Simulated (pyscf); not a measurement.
# Routes from :HSi–AsH₂ [singlet] + AsH₃

Candidate steps break at most two bonds and form at most two. Each was searched with GFN2-xTB (tblite) first. PySCF, gas phase, ωB97X-D3(BJ)/def2-SVP geometries. Energies: ωB97M-D3(BJ)/def2-TZVP, eV, from the separated reactants, singlet surface.

| products | type | ΔE‡ | ΔE | ΔG‡ 298 K | ΔG‡ 900 K | ν‡ (cm⁻¹) |
|---|---|---|---|---|---|---|
| H₂As–SiH₂–AsH₂ | insertion | -0.15 | -2.38 | 0.34 | 1.30 | 406i |
| HAs=SiH–AsH₂ + H₂ | concerted two-bond exchange | 1.00 | -0.87 | 1.45 | 2.36 | 860i |

Row 1: On the reactant side the descent ends in an adduct with a As–Si, H–Si contact, 0.34 eV under the separated species and 0.02 eV under the saddle at ωB97X-D3(BJ)/def2-TZVP. Row 2: On the reactant side the descent ends in an adduct with a As–Si contact, 0.31 eV under the separated species and 1.10 eV under the saddle at ωB97X-D3(BJ)/def2-TZVP. 

Plain bond fissions and candidates not yet searched are not listed, and one of them may be faster. Each barrier is that of the saddle found; lower ones may exist. Elements up to Kr have no core potential and no relativistic terms here.
